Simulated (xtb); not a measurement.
xtb input (GFN2-xTB):

```bash
xtb mol.xyz --gfn 2 --sp --chrg -1 --uhf 1
```
mol.xyz:
```
3

O     -1.26170112     0.44861239    -0.01279754
S     -0.01151049    -0.41288437    -0.00531408
O      1.28472211     0.37715635     0.02342570
```

End of the output:

```
         :::::::::::::::::::::::::::::::::::::::::::::::::::::
         ::                     SUMMARY                     ::
         :::::::::::::::::::::::::::::::::::::::::::::::::::::
         :: total energy             -11.568219134417 Eh    ::
         :: gradient norm              0.003757785312 Eh/a0 ::
         :: HOMO-LUMO gap              4.382480322733 eV    ::
         ::.................................................::
         :: SCC energy               -11.591040937530 Eh    ::
         :: -> isotropic ES            0.203787377618 Eh    ::
         :: -> anisotropic ES         -0.009302546238 Eh    ::
         :: -> anisotropic XC         -0.003277240300 Eh    ::
         :: -> dispersion             -0.001400021015 Eh    ::
         :: repulsion energy           0.022821803113 Eh    ::
         :: add. restraining           0.000000000000 Eh    ::
         :: total charge              -1.000000000000 e     ::
         :::::::::::::::::::::::::::::::::::::::::::::::::::::

           -------------------------------------------------
          |                Property Printout                |
           -------------------------------------------------

    * Orbital Energies and Occupations

         #    Occupation            Energy/Eh            Energy/eV
      -------------------------------------------------------------
         1        2.0000           -0.5078517             -13.8193
         2        2.0000           -0.4291224             -11.6770
         3        2.0000           -0.3958803             -10.7725
         4        2.0000           -0.2850641              -7.7570
         5        2.0000           -0.2750135              -7.4835
         6        2.0000           -0.2704507              -7.3593
         7        2.0000           -0.2044963              -5.5646
         8        2.0000           -0.1887193              -5.1353
         9        2.0000           -0.1841769              -5.0117
        10        1.0000           -0.0811496              -2.2082 (HOMO)
        11                          0.0799036               2.1743 (LUMO)
        12                          0.1074185               2.9230
        13                          0.2554486               6.9511
        14                          0.3210074               8.7351
        15                          0.3322171               9.0401
Note: The following floating-point exceptions are signalling: IEEE_DENORMAL
normal termination of xtb
        16                          0.7098294              19.3154
        17                          1.1039901              30.0411
      -------------------------------------------------------------
                  HL-Gap            0.1610532 Eh            4.3825 eV
             Fermi-level           -0.0666431 Eh           -1.8135 eV

     #   Z          covCN         q      C6AA      α(0)
     1   8 O        0.859    -0.570    25.390     6.756
     2  16 S        1.718     0.140   135.426    19.589
     3   8 O        0.859    -0.570    25.390     6.756

 Mol. C6AA /au·bohr⁶  :        464.950585
 Mol. C8AA /au·bohr⁸  :      15852.117404
 Mol. α(0) /au        :         33.100391

Wiberg/Mayer (AO) data.
largest (>0.10) Wiberg bond orders for each atom

 ---------------------------------------------------------------------------
     #   Z sym  total        # sym  WBO       # sym  WBO       # sym  WBO
 ---------------------------------------------------------------------------
     1   8 O    1.910 --     2 S    1.728     3 O    0.182
     2  16 S    3.457 --     3 O    1.728     1 O    1.728
     3   8 O    1.910 --     2 S    1.728     1 O    0.182
 ---------------------------------------------------------------------------

Topologies differ in total number of bonds
Writing topology from bond orders to xtbtopo.mol

molecular dipole:
                 x           y           z       tot (Debye)
 q only:       -0.028      -0.999      -0.013
   full:       -0.020      -0.706      -0.009       1.796
molecular quadrupole (traceless):
                xx          xy          yy          xz          yz          zz
 q only:       -6.292       0.252       2.686      -0.141      -0.008       3.605
  q+dip:       -7.313       0.277       2.518      -0.173      -0.024       4.795
   full:       -7.148       0.266       2.319      -0.171      -0.027       4.829

           -------------------------------------------------
          | TOTAL ENERGY              -11.568219134417 Eh   |
          | GRADIENT NORM               0.003757785312 Eh/α |
          | HOMO-LUMO GAP               4.382480322733 eV   |
           -------------------------------------------------

------------------------------------------------------------------------
------------------------------------------------------------------------
 total:
 SCF:
```
